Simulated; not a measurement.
# CH5Al: molecular dynamics, part 2 of 2

Purpose: to follow the molecule's vibrations and see whether its bonds hold. The start is relaxed first. Runs: 150 steps of 0.25 fs under a Langevin thermostat at 1000 K; 150 steps of 0.25 fs at constant energy, with velocities drawn for 1000 K.

RKS BHLYP-D4/cc-pVDZ. Earlier steps stand in the parts before.

### Step 7. Run 2

150 steps of 0.25 fs at constant energy, with velocities drawn for 1000 K, from the relaxed start.

Contents of input.yaml:

```yaml
crystal:
  periodic: [false, false, false]
  atoms:
    - { symbol: Al, position_ang: [0.004789, 0.001107, -0.009014] }
    - { symbol: H, position_ang: [-0.00194, -0.001547, 1.576182] }
    - { symbol: H, position_ang: [1.397899, -0.001644, -0.764407] }
    - { symbol: C, position_ang: [-1.6903, 0.002813, -0.9922] }
    - { symbol: H, position_ang: [-2.268994, -0.900876, -0.760495] }
    - { symbol: H, position_ang: [-2.316366, 0.85119, -0.688049] }
    - { symbol: H, position_ang: [-1.560788, 0.048957, -2.077717] }
basis:
  gaussian: { orbitals: cc-pVDZ }
hamiltonian:
  xc: { name: BHLYP }
  dispersion: d4
md:
  timestep: 0.25
  n_steps: 150
  ensemble: nve
  temperature: 1000.0
  initial_velocities: maxwell_boltzmann
  seed: 279325
```

Started as:

```console
$ dft run input.yaml --threads 1 --pin off --max-ram 2048MiB --backend cpu --events-out ev --progress --plain --runs-dir out
```

The program printed, cut to the lines that bear on the results:

```text
Warning: RAYON_NUM_THREADS=1 ignored (pool sized by the plan → 1); use --threads N
[...]
Functional definition: BHLYP
[...]
620 factors; integrals over basis functions are off by at most 3.7e-4 eV
[...]
mean field -7714.21863843 eV, -283.4923060773 hartree, gradient 1.6e-5 eV, S^2 0.000000; 0 other end points of the search recorded, 0 dependent functions left out
[...]
reference -7714.21879866 eV, -283.4923119653 hartree; 12, 12 occupied and 45, 45 virtual orbitals, 620 factors
md step     0: t =     0.00 fs  T =  1000.0 K  F+E_penalty+E_count = -7714.31439701 eV  E_kin = 0.646300 eV  conserved = -7713.66809701 eV  (20 SCF iters)
[...]
md step    18: t =     4.50 fs  T =   365.3 K  F+E_penalty+E_count = -7713.90364332 eV  E_kin = 0.236078 eV  conserved = -7713.66756510 eV  (21 SCF iters)
[...]
md step    36: t =     9.00 fs  T =   536.7 K  F+E_penalty+E_count = -7714.01463481 eV  E_kin = 0.346840 eV  conserved = -7713.66779490 eV  (21 SCF iters)
[...]
md step    54: t =    13.50 fs  T =   485.1 K  F+E_penalty+E_count = -7713.98120966 eV  E_kin = 0.313515 eV  conserved = -7713.66769471 eV  (20 SCF iters)
[...]
md step    72: t =    18.00 fs  T =   423.2 K  F+E_penalty+E_count = -7713.94119612 eV  E_kin = 0.273533 eV  conserved = -7713.66766316 eV  (21 SCF iters)
md step    73: t =    18.25 fs  T =   438.1 K  F+E_penalty+E_count = -7713.95078168 eV  E_kin = 0.283112 eV  conserved = -7713.66766969 eV  (21 SCF iters)
md step    74: t =    18.50 fs  T =   454.5 K  F+E_penalty+E_count = -7713.96142741 eV  E_kin = 0.293751 eV  conserved = -7713.66767668 eV  (21 SCF iters)
```

### Step 8. More of the same log: dynamics from the start

The log, continued, cut to the lines that bear on the results:

```text
md step    75: t =    18.75 fs  T =   472.4 K  F+E_penalty+E_count = -7713.97302753 eV  E_kin = 0.305343 eV  conserved = -7713.66768412 eV  (21 SCF iters)
[...]
md step    94: t =    23.50 fs  T =   822.8 K  F+E_penalty+E_count = -7714.19969507 eV  E_kin = 0.531799 eV  conserved = -7713.66789580 eV  (21 SCF iters)
[...]
md step   113: t =    28.25 fs  T =   307.5 K  F+E_penalty+E_count = -7713.86629445 eV  E_kin = 0.198763 eV  conserved = -7713.66753103 eV  (20 SCF iters)
[...]
md step   132: t =    33.00 fs  T =   616.3 K  F+E_penalty+E_count = -7714.06611094 eV  E_kin = 0.398317 eV  conserved = -7713.66779394 eV  (21 SCF iters)
[...]
md step   149: t =    37.25 fs  T =   483.4 K  F+E_penalty+E_count = -7713.98010399 eV  E_kin = 0.312414 eV  conserved = -7713.66769045 eV  (20 SCF iters)
[...]
md step   150: t =    37.50 fs  T =   445.7 K  F+E_penalty+E_count = -7713.95570163 eV  E_kin = 0.288064 eV  conserved = -7713.66763738 eV  (22 SCF iters)
Total energy: -7713.95586371 eV, -283.4826492842 hartree
Atom 0 at     0.000144    -0.010721    -0.009489 Å, force     0.359410    -0.126631    -1.064759 eV/Å
Atom 1 at     0.132200     0.601881     1.353103 Å, force     0.085461     0.418285     1.313559 eV/Å
Atom 2 at     1.397884    -0.528807    -0.670760 Å, force    -0.605823     0.025165     0.054822 eV/Å
Atom 3 at    -1.701906     0.046867    -0.982410 Å, force    -0.352387    -1.872749     0.965718 eV/Å
Atom 4 at    -1.933859    -1.040236    -1.129953 Å, force     0.386038     0.389023    -0.369200 eV/Å
Atom 5 at    -2.628333     0.310610    -0.395833 Å, force     1.042494     0.818449    -1.016941 eV/Å
Atom 6 at    -1.455462     0.444292    -1.974987 Å, force    -0.915193     0.348458     0.116800 eV/Å
Dipole moment:    -0.158215    -0.084369    -0.052395 e Å
```

Wall time 2.9 min (1 thread of Intel Xeon at 2.60GHz (Ice Lake), shared host); peak memory 0.12 GiB.

### Step 9. The trajectory

One step in 6; energies are changes from step 0:

| time (fs) | T (K) | potential energy change (meV/atom) | total energy change (meV/atom) |
| --- | --- | --- | --- |
| 0.0 | 1000 | 0.0 | 0.00 |
| 1.5 | 855 | 13.4 | 0.03 |
| 3.0 | 570 | 39.7 | 0.07 |
| 4.5 | 365 | 58.7 | 0.08 |
| 6.0 | 315 | 63.4 | 0.07 |
| 7.5 | 396 | 55.8 | 0.06 |
| 9.0 | 537 | 42.8 | 0.04 |
| 10.5 | 624 | 34.7 | 0.03 |
| 12.0 | 589 | 38.0 | 0.04 |
| 13.5 | 485 | 47.6 | 0.06 |
| 15.0 | 401 | 55.3 | 0.06 |
| 16.5 | 375 | 57.7 | 0.06 |
| 18.0 | 423 | 53.3 | 0.06 |
| 19.5 | 533 | 43.1 | 0.06 |
| 21.0 | 669 | 30.6 | 0.05 |
| 22.5 | 786 | 19.8 | 0.04 |
| 24.0 | 820 | 16.6 | 0.02 |
| 25.5 | 700 | 27.7 | 0.03 |
| 27.0 | 467 | 49.3 | 0.06 |
| 28.5 | 288 | 65.8 | 0.08 |
| 30.0 | 283 | 66.2 | 0.08 |
| 31.5 | 426 | 53.1 | 0.06 |
| 33.0 | 616 | 35.5 | 0.04 |
| 34.5 | 739 | 24.1 | 0.02 |
| 36.0 | 667 | 30.8 | 0.02 |
| 37.5 | 446 | 51.2 | 0.07 |

time (fs), T (K) and a bar:
```
      0.0       1000 ##############################
      1.8        810 ######################
      3.2        527 ###########
      5.0        331 ###
      6.5        330 ###
      8.2        466 ########
      9.8        594 #############
     11.5        613 ##############
     13.0        521 ##########
     14.8        412 ######
     16.2        375 #####
     18.0        423 #######
     19.5        533 ###########
     21.2        691 #################
     22.8        799 ######################
     24.5        799 ######################
     26.0        628 ###############
     27.8        360 ####
     29.2        263 
     31.0        368 ####
     32.5        554 ############
     34.2        729 ###################
     35.8        694 ##################
     37.5        446 #######
```

### Step 10. Positions and forces

Extended XYZ, with forces in eV/Å:

```xyz
7
time_fs=4.8 T=346 dE=0.4233
Al    0.006    0.011    0.004    0.396   -0.641   -2.492
H    -0.011    0.029    1.489    0.122    0.138    1.571
H     1.373   -0.138   -0.918   -0.497    0.210    0.656
C    -1.709   -0.026   -0.990    1.488    1.230   -0.830
H    -2.221   -0.989   -0.909   -0.679    0.566    0.320
H    -2.141    0.944   -0.694   -1.102   -0.800    0.653
H    -1.555    0.223   -2.057    0.272   -0.702    0.122
7
time_fs=9.5 T=577 dE=0.2735
Al    0.009    0.017    0.001   -0.374   -0.871    0.076
H     0.005    0.087    1.644    0.163    0.131   -0.776
H     1.264   -0.233   -0.948    0.213    0.239    0.374
C    -1.704   -0.036   -0.999    0.595    1.265    0.445
H    -2.296   -0.966   -0.992   -0.085    0.598    0.277
H    -2.183    0.888   -0.583   -0.608   -1.020   -0.068
H    -1.499    0.269   -2.026    0.095   -0.341   -0.327
7
time_fs=14.0 T=452 dE=0.3544
Al    0.010    0.015   -0.002   -1.065   -0.669    1.252
H     0.050    0.166    1.682    0.081    0.049   -1.229
H     1.203   -0.279   -0.907    0.949    0.075   -0.229
C    -1.687   -0.025   -1.003   -0.036    0.248    0.598
H    -2.390   -0.855   -1.023    0.466   -0.881   -0.086
H    -2.348    0.672   -0.478    0.066    0.894   -0.473
H    -1.434    0.245   -2.039   -0.461    0.285    0.166
7
time_fs=18.8 T=472 dE=0.3414
Al    0.003    0.009    0.002    0.038   -0.704   -0.951
H     0.115    0.264    1.508    0.035    0.197    0.696
H     1.299   -0.305   -0.888   -0.073    0.154    0.228
C    -1.675   -0.009   -0.996   -1.960   -0.325    0.807
H    -2.376   -0.877   -1.065    1.262   -0.427   -0.084
H    -2.485    0.584   -0.477    1.116    0.673   -0.785
H    -1.451    0.272   -2.032   -0.418    0.432    0.089
7
time_fs=23.5 T=823 dE=0.1147
Al   -0.003   -0.004   -0.001    0.831   -0.123   -1.252
H     0.189    0.404    1.455   -0.074    0.162    0.891
H     1.391   -0.304   -0.830   -0.658    0.011    0.330
C    -1.690    0.002   -0.978    0.140   -0.382   -0.911
H    -2.132   -0.998   -1.121    0.086    0.114    0.200
H    -2.453    0.651   -0.600   -0.658    0.364    0.735
H    -1.545    0.379   -2.002    0.334   -0.145    0.007
7
time_fs=28.0 T=332 dE=0.4326
Al   -0.004   -0.015   -0.011    0.431    1.290    1.110
H     0.239    0.557    1.554   -0.399   -0.513   -0.887
H     1.370   -0.303   -0.719    0.033   -0.337   -0.230
C    -1.707    0.009   -0.972    0.284    0.871   -0.640
H    -1.878   -1.082   -1.140   -1.041    0.840    0.235
H    -2.481    0.740   -0.615    0.100   -1.654    0.483
H    -1.579    0.457   -1.974    0.592   -0.497   -0.070
7
time_fs=32.8 T=586 dE=0.2681
Al   -0.001   -0.018   -0.015   -0.212    1.520    1.327
H     0.217    0.623    1.507   -0.316   -0.491   -0.667
H     1.354   -0.371   -0.648    0.428   -0.480   -0.515
C    -1.716    0.028   -0.977    1.776    0.117   -0.161
H    -1.810   -1.042   -1.119   -1.023   -0.448   -0.172
H    -2.529    0.563   -0.522   -0.577   -0.218    0.343
H    -1.506    0.453   -1.962   -0.077    0.001   -0.156
7
time_fs=37.5 T=446 dE=0.3587
Al    0.000   -0.011   -0.009    0.359   -0.127   -1.065
H     0.132    0.602    1.353    0.086    0.418    1.314
H     1.398   -0.529   -0.671   -0.606    0.025    0.055
C    -1.702    0.047   -0.982   -0.352   -1.873    0.966
H    -1.934   -1.040   -1.130    0.386    0.389   -0.369
H    -2.628    0.311   -0.396    1.042    0.818   -1.017
H    -1.456    0.444   -1.975   -0.915    0.348    0.117
```

On run 2: The temperature starts at 1000 K and averages 577 K in the second half, where it ranges from 263 to 824 K. About half is expected from a start at a minimum: kinetic energy passes into potential energy until both shares match. The total energy strays from its start by at most 0.08 meV/atom, 0.2 % of the mean kinetic energy, so a step of 0.25 fs is short enough over this time. No bond forms or breaks.

### Step 11. Outcome

What follows sums up all 2 parts.

| quantity | value |
| --- | --- |
| relaxation of the start | 3 moves, 0.034 eV lower |
| run 1: length | 150 steps of 0.25 fs |
| run 1: temperature, first and last step | 857 and 351 K |
| run 1: temperature, second half | mean 392 K, from 212 to 569 K |
| run 1: potential energy, second half | +36 meV/atom from this run's first step |
| run 1: bonds formed or broken | 0 |
| run 2: length | 150 steps of 0.25 fs |
| run 2: temperature, first and last step | 1000 and 446 K |
| run 2: temperature, second half | mean 577 K, from 263 to 824 K |
| run 2: potential energy, second half | +39 meV/atom from this run's first step |
| run 2: largest change of the total energy | 0.08 meV/atom |
| run 2: bonds formed or broken | 0 |

What this shows: Mean temperatures of the second halves: 392 K, 577 K. No bond formed or broke in any run. 38 fs on 7 atoms is far too short and small for converged averages. The nuclei move classically, without zero-point motion, which matters most for hydrogen.
